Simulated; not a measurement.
Consider the formal loss of a carbene: `F/C=C/C(F)F` → `F[C]F` + `C=CF`.

Program: an electronic-structure code. Geometries: PBE0-D4/def2-TZVP. ΔE: electronic, gas phase. CCSD(T)/CBS adds triple-zeta CCSD(T) − MP2 to the extrapolated MP2 energy (def2 sets, frozen cores). This one scheme is used for every species. Each species was taken in one conformer, which may not be the lowest.

```tsv
species	CCSD(T)/CBS(def2) energy (Eh)
`F/C=C/C(F)F`	-415.29931
`F[C]F`	-237.54028
`C=CF`	-177.66469
```

Question: Work out ΔE.

Answer: ΔE = (-237.54028) + (-177.66469) − (-415.29931) = 0.09434 Eh = +59.2 kcal/mol.

Largest T1 diagnostic among the species: 0.017.

From r2SCAN to r2SCAN0 (25 % exact exchange), in def2-TZVPP and without D4, ΔE moves by +2.0 kcal/mol. Leaving LDA and LC-ωPBE aside and taking each functional with its dispersion term where it has one, the values, not all of them listed here, spread over 9.5 kcal/mol, from BLYP-D4 to PBE-QIDH. LDA lies +13.2 kcal/mol from PBE without D4.

Wall-clock times of runs on species here (3 to 9 atoms): BLYP-D4/def2-TZVPP single point (3 runs), 0.61 to 1.3 s each; PBE0-D4/def2-TZVP vibrational analysis (3 runs), 4.8 to 81 s each. They ran on 2 to 4 threads of AMD EPYC 7R13 or Arm Neoverse V2 (where recorded). Some hosts were shared, and the program was a development build.
